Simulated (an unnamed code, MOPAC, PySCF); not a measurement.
Quantity: vertical ionisation energy (energy after one electron is removed minus that of the parent at the parent's geometry), in eV, for 8 gas-phase cases. Each level is set beside frozen-core CCSD(T)/def2-TZVPP (unnamed code) at the same geometry; that level has limits of its own, so these are differences and not errors against nature. The cases were drawn at random from main-group species without core potentials whose T1 diagnostic is under 0.02 (0.04 for open shells) and whose DFT solution showed no instability where it was tested. HF, MP2 and DFT values come from PySCF or the unnamed code, semi-empirical ones (here only HOMO energies) from MOPAC.

```csv
case,reference level,PBE-D3(BJ)/def2-TZVP
`O`,12.54,12.67
`CC#N`,12.45,12.08
`CO`,10.99,10.63
`[BH2-]1[SeH+][BH2-][SeH+]1`,9.76,9.31
`N`,10.90,10.98
`[AlH2-]1[SH+][AlH2-][SH+]1`,10.50,9.45
`COC`,10.12,9.71
`CN(C)C`,8.36,8.14
```

```tsv
level	cases	mean signed difference	mean absolute difference	largest
B3LYP-D3(BJ)/def2-TZVP	6	-0.057	0.151	-0.256
PBE-D3(BJ)/def2-TZVP	8	-0.332	0.385	-1.06
frozen-core MP2/def2-TZVPP	8	+0.236	0.236	+0.387
B3LYP/6-31G*	8	-0.301	0.301	-0.57
PBE/6-31G*	8	-0.50	0.50	-1.02
SVWN5/6-31G*	7	-0.345	0.397	-1.00
minus the HOMO energy of AM1	8	+0.032	0.373	-1.13
minus the HOMO energy of B3LYP-D3(BJ)/def2-TZVP	6	-3.23	3.23	-3.92
minus the HOMO energy of B3LYP/6-31G*	8	-3.37	3.37	-4.63
minus the HOMO energy of HF/3-21G	8	+0.56	0.56	+1.01
minus the HOMO energy of HF/6-31G*	8	+0.75	0.76	+1.26
minus the HOMO energy of HF/STO-3G	8	-1.46	1.46	-2.74
minus the HOMO energy of PBE-D3(BJ)/def2-TZVP	8	-4.27	4.27	-5.57
minus the HOMO energy of PM3	8	-0.001	0.370	-0.98
minus the HOMO energy of PM6	8	-0.378	0.46	-0.77
minus the HOMO energy of PM7	8	-0.182	0.413	-1.02
minus the HOMO energy of SVWN5/6-31G*	8	-4.59	4.59	-6.29
HF/6-31G*	8	-1.19	1.19	-1.72
HF/def2-TZVPP	8	-1.19	1.19	-1.61
```

PBE-D3(BJ)/def2-TZVP lies farthest off for `[AlH2-]1[SH+][AlH2-][SH+]1` (-1.06 eV); `[BH2-]1[SeH+][BH2-][SeH+]1` (-0.45 eV); `COC` (-0.411 eV). It lies closest for `N` (+0.075 eV); `O` (+0.135 eV); `CN(C)C` (-0.223 eV).
